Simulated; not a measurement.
The cluster C6. Charge 0, multiplicity 1. Geometry PBE0-D4/def2-SVP; atoms count from 1.

```csv
atom,x (Å),y (Å),z (Å)
C1,0.459,0.613,-1.608
C2,0.186,0.404,0.940
C3,-0.527,-0.859,0.256
C4,-0.186,-0.404,-0.940
C5,0.527,0.859,-0.256
C6,-0.459,-0.613,1.608
```

The restricted singlet is unstable towards broken spin symmetry in Hartree–Fock (as tested in another run); at PBE0-D4/def2-TZVP this wasn't settled. Another isomer (singlet) lies 1.69 eV lower at PBE0-D4/def2-TZVP; other spin states weren't run for this one.

Q: Estimate the Mulliken populations from the PBE0/def2-TZVP orbitals of the program.

A: 
```
atom  charge (e)
  C1       -0.18
  C2        0.09
  C3        0.09
  C4        0.09
  C5        0.09
  C6       -0.18
```
Mulliken values depend strongly on the basis.

Q: And the Mayer bond orders between heavy atoms (over 0.3)?

A: C1–C4 1.30 (1.38 Å); C1–C5 1.30 (1.38 Å); C2–C3 0.46 (1.60 Å); C2–C5 1.58 (1.32 Å); C2–C6 1.30 (1.38 Å); C3–C4 1.58 (1.32 Å); C3–C6 1.30 (1.38 Å); C4–C5 0.46 (1.60 Å).
